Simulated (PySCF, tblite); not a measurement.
# CH₄FOP, a complex of two parts: infrared bands, interaction energy, NMR shifts and electronic excitations

Wanted: the infrared bands, interaction energy, NMR shifts and electronic excitations for `FP` with `C=O`.

Programs: tblite 0.8.0 and PySCF 2.14.0. All values are calculated, for the isolated system unless a continuum is named. Atoms count from 0, parts from 1.

### Step 1. The system as given

8 atoms, charge 0, multiplicity 1; geometry: rigid parts in contact. Parts: 1 = atoms 0–3, `FP`, charge 0; 2 = atoms 4–7, `C=O`, charge 0.

### Step 2. Bringing the parts together with GFN2-xTB

Job settings and geometry (Å):

```
{"job": {"kind": "dock", "xc": "GFN2-xTB", "basis": "xTB"}, "charge": 0, "multiplicity": 1, "parts": [{"atoms": "0-3", "charge": 0, "multiplicity": 1}, {"atoms": "4-7", "charge": 0, "multiplicity": 1}]}
F      1.335156    -0.172318    -0.181163
P     -0.084518     0.006757     0.603450
H     -0.755321    -0.916140    -0.217881
H     -0.495317     1.081701    -0.204406
C     -3.691768     0.985752     0.203175
O     -2.578441     1.125345     0.605746
H     -4.578634     1.296401     0.780684
H     -3.921366     0.534817    -0.777087
```

With the program's defaults for keys left out, this is: GFN2-xTB search for minima from random contacts, gas phase.

On the command line:

```bash
$ OMP_NUM_THREADS=1 python cluster_run.py task.json out
```

One launch serves the whole session: the jobs run in the order shown.

Log:

```text
step      E/eV     max force
  0    -421.13927    0.545
  1    -421.14650    0.347
  2    -421.15245    0.380
  3    -421.15726    0.415
  4    -421.16663    0.466
  5    -421.18769    0.659
  6    -421.19423    0.365
  7    -421.20505    0.369
  8    -421.21528    0.550
  9    -421.22764    0.528
 10    -421.23432    0.286
 11    -421.23993    0.221
 12    -421.24374    0.296
 13    -421.24728    0.319
 14    -421.24990    0.195
 15    -421.25195    0.133
 16    -421.25377    0.203
 17    -421.25582    0.254
 18    -421.25839    0.259
 19    -421.26198    0.238
 20    -421.26731    0.229
 21    -421.27355    0.243
 22    -421.27708    0.213
 23    -421.27908    0.128
 24    -421.28024    0.104
 25    -421.28105    0.108
 26    -421.28144    0.081
 27    -421.28166    0.046
 28    -421.28185    0.044
 29    -421.28219    0.081
 30    -421.28246    0.070
 31    -421.28274    0.056
 32    -421.28310    0.065
 33    -421.28374    0.107
 34    -421.28485    0.161
 35    -421.28655    0.162
 36    -421.28893    0.197
 37    -421.29255    0.270
 38    -421.29734    0.311
 39    -421.30333    0.311
 40    -421.30509    0.329
 41    -421.29341    0.924
 42    -421.30856    0.121
 43    -421.30961    0.104
 44    -421.31224    0.172
 45    -421.31408    0.168
 46    -421.32434    0.339
 47    -421.32942    0.394
 48    -421.34035    0.443
 49    -421.34602    0.275
 50    -421.34520    0.443
 51    -421.35022    0.072
 52    -421.35070    0.061
 53    -421.35104    0.100
 54    -421.35172    0.177
 55    -421.35246    0.196
 56    -421.35327    0.131
 57    -421.35370    0.054
 58    -421.35387    0.035
 59    -421.35396    0.032
 60    -421.35406    0.071
 61    -421.35425    0.082
 62    -421.35469    0.111
 63    -421.35576    0.097
 64    -421.35780    0.140
 65    -421.35984    0.144
 66    -421.35169    0.945
 67    -421.36301    0.209
 68    -421.36479    0.105
 69    -421.35940    0.794
 70    -421.36627    0.052
 71    -421.36694    0.062
 72    -421.36712    0.314
 73    -421.36784    0.114
 74    -421.36808    0.112
 75    -421.36856    0.097
 76    -421.36869    0.045
 77    -421.36887    0.037
 78    -421.36911    0.029
 79    -421.36932    0.033
 80    -421.36943    0.030
 81    -421.36951    0.026
 82    -421.36961    0.030
 83    -421.36967    0.025
 84    -421.36973    0.027
 85    -421.36981    0.031
 86    -421.36996    0.043
 87    -421.37020    0.058
 88    -421.37059    0.073
 89    -421.37091    0.049
 90    -421.37119    0.086
 91    -421.37138    0.062
 92    -421.37151    0.015

distinct minima (kcal/mol above the lowest): 0.00 0.16 3.61 3.78
binding energy -7.788 kcal/mol
```

The steps of the relaxation: (the energy doesn't fall at every step)

| step | energy from step 0 (eV) | largest force (eV/Å) |
| --- | --- | --- |
| 0 | 0.0000 | 0.5457 |
| 3 | -0.0180 | 0.4153 |
| 6 | -0.0550 | 0.3654 |
| 9 | -0.0884 | 0.5278 |
| 12 | -0.1045 | 0.2965 |
| 15 | -0.1127 | 0.1325 |
| 18 | -0.1191 | 0.2587 |
| 21 | -0.1343 | 0.2424 |
| 24 | -0.1410 | 0.1045 |
| 27 | -0.1424 | 0.0457 |
| 30 | -0.1432 | 0.0706 |
| 33 | -0.1445 | 0.1072 |
| 36 | -0.1497 | 0.1972 |
| 39 | -0.1641 | 0.3111 |
| 42 | -0.1693 | 0.1213 |
| 45 | -0.1748 | 0.1681 |
| 48 | -0.2011 | 0.4430 |
| 51 | -0.2109 | 0.0715 |
| 54 | -0.2124 | 0.1762 |
| 57 | -0.2144 | 0.0540 |
| 60 | -0.2148 | 0.0704 |
| 63 | -0.2165 | 0.0961 |
| 66 | -0.2124 | 0.9449 |
| 69 | -0.2201 | 0.7939 |
| 72 | -0.2278 | 0.3146 |
| 75 | -0.2293 | 0.0968 |
| 78 | -0.2298 | 0.0291 |
| 81 | -0.2302 | 0.0255 |
| 84 | -0.2305 | 0.0271 |
| 87 | -0.2309 | 0.0582 |
| 90 | -0.2319 | 0.0867 |
| 92 | -0.2322 | 0.0144 |

Distances of close pairs at the start and the end, largest changes first:

```
 bond  before (Å)  after (Å)  change (Å)
F0–P1       1.632      1.657      +0.025
P1–H3       1.406      1.392      -0.014
C4–O5       1.192      1.204      +0.012
P1–H2       1.406      1.399      -0.006
C4–H7       1.103      1.097      -0.006
C4–H6       1.103      1.097      -0.006
```

Contacts between the parts in the structure taken on (a selection, picked against the atoms' radii; other short pairs can be missing):

| atoms | distance (Å) | kind (by distance and angle) | angle (°) |
| --- | --- | --- | --- |
| P1···O5 | 2.19 | pnictogen bond | 173 |

Minima and a leading contact of each: 0.00 kcal/mol, P1···O5 2.19 Å (pnictogen bond); 0.16 kcal/mol, P1···O5 2.31 Å (pnictogen bond); 3.61 kcal/mol, H3···O5 2.32 Å (inside the van der Waals sum); 3.78 kcal/mol, H3···O5 2.42 Å (inside the van der Waals sum).

### Step 3. Infrared spectrum: GFN2-xTB

Job settings and geometry (Å):

```
{"job": {"kind": "ir", "xc": "GFN2-xTB", "basis": "xTB"}, "charge": 0, "multiplicity": 1, "parts": [{"atoms": "0-3", "charge": 0, "multiplicity": 1}, {"atoms": "4-7", "charge": 0, "multiplicity": 1}]}
F      1.041244    -0.468968     0.416550
P     -0.508449     0.113137     0.355664
H     -0.716799    -0.397126    -0.930733
H     -0.087937     1.355269    -0.111383
C     -3.633463     0.831434     0.269346
O     -2.461652     1.094361     0.178592
H     -4.314183     1.438401     0.879289
H     -4.088971    -0.024192    -0.244807
```

With the program's defaults for keys left out, this is: GFN2-xTB harmonic vibrations, gas phase.

Log:

```text
mode    cm-1     km/mol
  1      68.6     11.15
  2     116.6     10.19
  3     158.3      3.39
  4     196.6     11.00
  5     201.8      9.18
  6     325.1     15.38
  7     686.2    203.37
  8     936.6      3.03
  9     992.0     16.22
 10    1036.5     14.42
 11    1110.5     42.66
 12    1184.3     15.57
 13    1460.0      4.25
 14    1702.7     30.93
 15    2268.9    101.03
 16    2346.2    137.84
 17    2872.5     55.09
 18    2890.6     23.47
```

The strongest bands and the atoms that carry them:

```
cm⁻¹  km/mol             atoms
 686   203.4  F0 64 %, P1 36 %
1110    42.7  H3 48 %, H2 47 %
1703    30.9  C4 58 %, O5 39 %
2269   101.0           H2 88 %
2346   137.8           H3 88 %
2872    55.1  H6 51 %, H7 39 %
```

Strongest bands of the parts alone (cm⁻¹, km/mol): part 1: 740 (125), 2227 (92), 2276 (188); part 2: 1807 (151), 2793 (118), 2839 (71).

On forming the cluster at 298.15 K and 1 atm (harmonic, kcal/mol): zero-point energy +1.64, all enthalpy terms beyond the electronic energy +1.56, −TΔS +9.35.

### Step 4. Relaxing the molecule at PBE0-D3(BJ)/def2-SVP

Job settings and geometry (Å):

```
{"job": {"xc": "PBE0", "basis": "def2-SVP", "d3": "d3bj", "grid": 2, "kind": "geom"}, "charge": 0, "multiplicity": 1, "parts": [{"atoms": "0-3", "charge": 0, "multiplicity": 1}, {"atoms": "4-7", "charge": 0, "multiplicity": 1}]}
F      1.041244    -0.468968     0.416550
P     -0.508449     0.113137     0.355664
H     -0.716799    -0.397126    -0.930733
H     -0.087937     1.355269    -0.111383
C     -3.633463     0.831434     0.269346
O     -2.461652     1.094361     0.178592
H     -4.314183     1.438401     0.879289
H     -4.088971    -0.024192    -0.244807
```

Log:

```text
step   0  E = -556.25998456  max force = 0.028010
step   1  E = -556.26957568  max force = 0.012049
step   2  E = -556.27116918  max force = 0.003131
step   3  E = -556.27129083  max force = 0.006230
step   4  E = -556.27157039  max force = 0.001652
step   5  E = -556.27178048  max force = 0.002469
step   6  E = -556.27206711  max force = 0.006183
step   7  E = -556.27242416  max force = 0.004903
step   8  E = -556.27277410  max force = 0.002014
step   9  E = -556.27304525  max force = 0.001510
step  10  E = -556.27310654  max force = 0.001056
step  11  E = -556.27314800  max force = 0.000420
step  12  E = -556.27321033  max force = 0.001215
step  13  E = -556.27337118  max force = 0.002787
step  14  E = -556.27335438  max force = 0.004797
step  15  E = -556.27366166  max force = 0.003289
step  16  E = -556.27378650  max force = 0.001776
step  17  E = -556.27402477  max force = 0.002233
step  18  E = -556.27415885  max force = 0.002051
step  19  E = -556.27448437  max force = 0.001829
step  20  E = -556.27461518  max force = 0.000653
step  21  E = -556.27465377  max force = 0.000528
step  22  E = -556.27465832  max force = 0.000353
optimisation converged
```

Run time: 95 s. Hardware: 1 thread of Arm Neoverse N1, shared host; peak memory 0.41 GiB.

Along the way:

```
step  energy from step 0 (eV)  largest force component (eV/Å)
   0                   0.0000                          1.4403
   1                  -0.2610                          0.6196
   2                  -0.3043                          0.1610
   3                  -0.3077                          0.3204
   4                  -0.3153                          0.0849
   5                  -0.3210                          0.1270
   6                  -0.3288                          0.3179
   7                  -0.3385                          0.2521
   8                  -0.3480                          0.1036
   9                  -0.3554                          0.0776
  10                  -0.3571                          0.0543
  11                  -0.3582                          0.0216
  12                  -0.3599                          0.0625
  13                  -0.3643                          0.1433
  14                  -0.3638                          0.2467
  15                  -0.3722                          0.1691
  16                  -0.3756                          0.0913
  17                  -0.3821                          0.1148
  18                  -0.3857                          0.1055
  19                  -0.3946                          0.0941
  20                  -0.3981                          0.0336
  21                  -0.3992                          0.0272
  22                  -0.3993                          0.0182
```

Distances of close pairs at the start and the end, largest changes first:

```
 bond  before (Å)  after (Å)  change (Å)
P1–H3       1.392      1.431      +0.038
P1–H2       1.399      1.431      +0.031
F0–P1       1.657      1.636      -0.021
C4–H7       1.097      1.116      +0.018
C4–H6       1.097      1.115      +0.018
C4–O5       1.204      1.201      -0.003
```

The final coordinates are the input of the step that follows.

```csv
at the end point,value
point group (found at 0.08 Å tolerance),Cs
"rotational constants (GHz, main isotopes)","36.606, 1.861, 1.798"
dipole moment (D),3.80
```

Contacts at the end point (a selection, picked against the atoms' radii; other short pairs can be missing):

```
  atoms  distance (Å)  kind (by distance and angle)  angle (°)
P1···O5          2.63                pnictogen bond        169
```

Against the parts relaxed at this level the binding energy is -7.25 kcal/mol, without counterpoise.

### Step 5. Counterpoise and decomposition: PBE0-D3(BJ)/def2-TZVPD

Job settings and geometry (Å):

```
{"job": {"kind": "inter", "xc": "PBE0", "basis": "def2-TZVPD", "disp": "d3bj", "pairs": false}, "charge": 0, "multiplicity": 1, "parts": [{"atoms": "0-3", "charge": 0, "multiplicity": 1}, {"atoms": "4-7", "charge": 0, "multiplicity": 1}]}
F      0.908018    -0.845643    -0.241149
P     -0.549174    -0.124846    -0.060746
H     -0.629873     0.469087    -1.359902
H     -0.088191     1.091630     0.534284
C     -3.609256     0.833684     0.487714
O     -2.673625     1.431368     0.028645
H     -4.607982     1.315417     0.606098
H     -3.520136    -0.228409     0.817587
```

Level: PBE0-D3(BJ)/def2-TZVPD interaction energy, counterpoise and uncorrected, gas phase.

Log:

```text
part 1, own basis, geometry of the cluster
coarse grid: 3952 points
cycle   1  E = -442.1914879516  dE =  2.632e-03  |g| = 4.882e-01  |ddm| = 1.342e+00
cycle   2  E = -442.1119330476  dE =  7.955e-02  |g| = 8.687e-01  |ddm| = 6.126e-01
cycle   3  E = -442.2290164245  dE = -1.171e-01  |g| = 3.253e-02  |ddm| = 3.813e-01
cycle   4  E = -442.2291593169  dE = -1.429e-04  |g| = 8.551e-03  |ddm| = 2.452e-02
cycle   5  E = -442.2291717749  dE = -1.246e-05  |g| = 1.547e-03  |ddm| = 8.284e-03
cycle   6  E = -442.2291725288  dE = -7.538e-07  |g| = 3.577e-04  |ddm| = 2.125e-03
final grid: 34280 points
cycle   7  E = -442.2325037073  dE = -1.291e-05  |g| = 3.010e-03  |ddm| = 1.768e-02
cycle   8  E = -442.2325038191  dE = -1.118e-07  |g| = 2.823e-03  |ddm| = 4.415e-03
cycle   9  E = -442.2325050728  dE = -1.254e-06  |g| = 7.842e-04  |ddm| = 2.146e-03
cycle  10  E = -442.2325051607  dE = -8.791e-08  |g| = 5.665e-05  |ddm| = 3.657e-04
cycle  11  E = -442.2325051614  dE = -7.284e-10  |g| = 1.821e-05  |ddm| = 5.874e-05
converged SCF energy = -442.2325051614

part 2, own basis, geometry of the cluster
coarse grid: 3416 points
cycle   1  E = -114.3187595887  dE =  2.064e-01  |g| = 7.167e-01  |ddm| = 1.355e+00
cycle   2  E = -113.9021337546  dE =  4.166e-01  |g| = 1.620e+00  |ddm| = 1.039e+00
cycle   3  E = -114.4210277529  dE = -5.189e-01  |g| = 3.361e-02  |ddm| = 7.098e-01
cycle   4  E = -114.4211979959  dE = -1.702e-04  |g| = 2.314e-02  |ddm| = 4.172e-02
cycle   5  E = -114.4213109977  dE = -1.130e-04  |g| = 5.819e-03  |ddm| = 1.321e-02
cycle   6  E = -114.4213175690  dE = -6.571e-06  |g| = 1.358e-03  |ddm| = 3.239e-03
final grid: 33160 points
cycle   7  E = -114.4193844530  dE =  2.132e-06  |g| = 1.063e-02  |ddm| = 4.600e-02
cycle   8  E = -114.4193170016  dE =  6.745e-05  |g| = 2.195e-02  |ddm| = 1.288e-02
cycle   9  E = -114.4194043586  dE = -8.736e-05  |g| = 6.799e-04  |ddm| = 9.079e-03
cycle  10  E = -114.4194044565  dE = -9.784e-08  |g| = 1.152e-04  |ddm| = 4.014e-04
cycle  11  E = -114.4194044594  dE = -2.985e-09  |g| = 1.426e-05  |ddm| = 8.497e-05
cycle  12  E = -114.4194044595  dE = -4.712e-11  |g| = 1.189e-06  |ddm| = 1.267e-05
converged SCF energy = -114.4194044595

part 1, own basis, relaxed alone
coarse grid: 3952 points
cycle   1  E = -442.1925958164  dE =  9.595e-03  |g| = 4.838e-01  |ddm| = 1.344e+00
cycle   2  E = -442.1175795541  dE =  7.502e-02  |g| = 8.502e-01  |ddm| = 6.008e-01
cycle   3  E = -442.2291053876  dE = -1.115e-01  |g| = 3.301e-02  |ddm| = 3.734e-01
cycle   4  E = -442.2292541727  dE = -1.488e-04  |g| = 8.438e-03  |ddm| = 2.476e-02
cycle   5  E = -442.2292665131  dE = -1.234e-05  |g| = 1.582e-03  |ddm| = 8.368e-03
cycle   6  E = -442.2292673108  dE = -7.977e-07  |g| = 3.550e-04  |ddm| = 2.152e-03
final grid: 34280 points
cycle   7  E = -442.2327089871  dE = -1.214e-05  |g| = 3.030e-03  |ddm| = 1.717e-02
cycle   8  E = -442.2327090951  dE = -1.080e-07  |g| = 2.873e-03  |ddm| = 4.580e-03
cycle   9  E = -442.2327104044  dE = -1.309e-06  |g| = 7.696e-04  |ddm| = 2.164e-03
cycle  10  E = -442.2327104890  dE = -8.462e-08  |g| = 5.600e-05  |ddm| = 3.617e-04
cycle  11  E = -442.2327104897  dE = -6.995e-10  |g| = 1.790e-05  |ddm| = 5.845e-05
converged SCF energy = -442.2327104897

part 2, own basis, relaxed alone
coarse grid: 3416 points
cycle   1  E = -114.3202076327  dE =  2.107e-01  |g| = 7.128e-01  |ddm| = 1.359e+00
cycle   2  E = -113.9148178751  dE =  4.054e-01  |g| = 1.603e+00  |ddm| = 1.026e+00
cycle   3  E = -114.4209667250  dE = -5.061e-01  |g| = 3.305e-02  |ddm| = 6.986e-01
cycle   4  E = -114.4211331482  dE = -1.664e-04  |g| = 2.273e-02  |ddm| = 4.054e-02
cycle   5  E = -114.4212424346  dE = -1.093e-04  |g| = 5.678e-03  |ddm| = 1.303e-02
cycle   6  E = -114.4212487414  dE = -6.307e-06  |g| = 1.290e-03  |ddm| = 3.200e-03
final grid: 33160 points
cycle   7  E = -114.4193372229  dE =  1.396e-06  |g| = 1.050e-02  |ddm| = 4.244e-02
cycle   8  E = -114.4192725536  dE =  6.467e-05  |g| = 2.156e-02  |ddm| = 1.262e-02
cycle   9  E = -114.4193566257  dE = -8.407e-05  |g| = 6.555e-04  |ddm| = 8.910e-03
cycle  10  E = -114.4193567173  dE = -9.159e-08  |g| = 1.112e-04  |ddm| = 3.950e-04
cycle  11  E = -114.4193567201  dE = -2.776e-09  |g| = 1.426e-05  |ddm| = 8.887e-05
cycle  12  E = -114.4193567201  dE = -4.562e-11  |g| = 1.216e-06  |ddm| = 1.289e-05
converged SCF energy = -114.4193567201

cluster
final grid: 67440 points
cycle   1  E = -556.6586830369  dE = -9.006e-03  |g| = 3.929e-02  |ddm| = 4.335e-01
cycle   2  E = -556.6586730069  dE =  1.003e-05  |g| = 4.891e-02  |ddm| = 7.158e-02
cycle   3  E = -556.6590827745  dE = -4.098e-04  |g| = 1.477e-02  |ddm| = 2.835e-02
cycle   4  E = -556.6591206707  dE = -3.790e-05  |g| = 4.035e-03  |ddm| = 8.787e-03
cycle   5  E = -556.6591236818  dE = -3.011e-06  |g| = 1.941e-03  |ddm| = 3.511e-03
cycle   6  E = -556.6591242567  dE = -5.749e-07  |g| = 5.053e-04  |ddm| = 1.395e-03
cycle   7  E = -556.6591243016  dE = -4.483e-08  |g| = 5.557e-05  |ddm| = 4.176e-04
cycle   8  E = -556.6591243023  dE = -7.110e-10  |g| = 8.776e-06  |ddm| = 5.926e-05
converged SCF energy = -556.6591243023

part 1 in the basis of the cluster
final grid: 67440 points
cycle   1  E = -442.2326265340  dE = -1.229e-04  |g| = 6.310e-04  |ddm| = 3.274e-01
cycle   2  E = -442.2326267641  dE = -2.301e-07  |g| = 1.076e-04  |ddm| = 1.786e-02
cycle   3  E = -442.2326267658  dE = -1.702e-09  |g| = 9.868e-05  |ddm| = 1.350e-03
cycle   4  E = -442.2326267675  dE = -1.751e-09  |g| = 4.038e-05  |ddm| = 1.195e-04
cycle   5  E = -442.2326267678  dE = -2.296e-10  |g| = 2.115e-06  |ddm| = 3.051e-05
converged SCF energy = -442.2326267678

part 2 in the basis of the cluster
final grid: 67440 points
cycle   1  E = -114.4194378127  dE = -3.352e-05  |g| = 3.650e-04  |ddm| = 2.003e-01
cycle   2  E = -114.4194378747  dE = -6.194e-08  |g| = 2.965e-05  |ddm| = 7.759e-03
cycle   3  E = -114.4194378749  dE = -2.629e-10  |g| = 2.515e-05  |ddm| = 4.238e-04
converged SCF energy = -114.4194378749

Interaction energy (kcal/mol)
  counterpoise       -5.551
  uncorrected        -5.649
  dispersion part    -1.121
  deformation         0.099
  binding            -5.452

Decomposition of the uncorrected value (kcal/mol)
  electrostatic     -10.823
  Pauli              12.222
  orbital            -5.928
  dispersion         -1.121

Charge of each part in the cluster: -0.040 0.040
```

Wall time 29 s (1 thread of Arm Neoverse N1, shared host); peak memory 0.59 GiB.

Contacts at this geometry (a selection, picked against the atoms' radii; other short pairs can be missing):

| atoms | distance (Å) | kind (by distance and angle) | angle (°) |
| --- | --- | --- | --- |
| P1···O5 | 2.63 | pnictogen bond | 169 |

The decomposition goes in steps from the parts' own densities: electrostatics between them unchanged, then the rise on making their orbitals orthogonal (called Pauli here; it holds the exchange-correlation between the parts too, so it can be small or negative at long range), then orbital relaxation, then the dispersion term. Charges of the parts share the cluster's density out in proportion to the parts' own densities.

The SCF energies in the log hold no dispersion term; the tabulated energies do.

The parts:

```csv
part,SMILES,deformation (kcal/mol),HOMO alone (eV),charge in the cluster (e)
1,FP,0.13,-7.92,-0.040
2,C=O,-0.03,-7.86,0.040
```

A deformation below zero shows that the part was relaxed at another level.

0.12 electrons are displaced on forming the cluster; the change lies nearest to P1 26 %; O5 20 %; F0 12 %; H7 11 %.

(Part 1 of 4 ends here.)
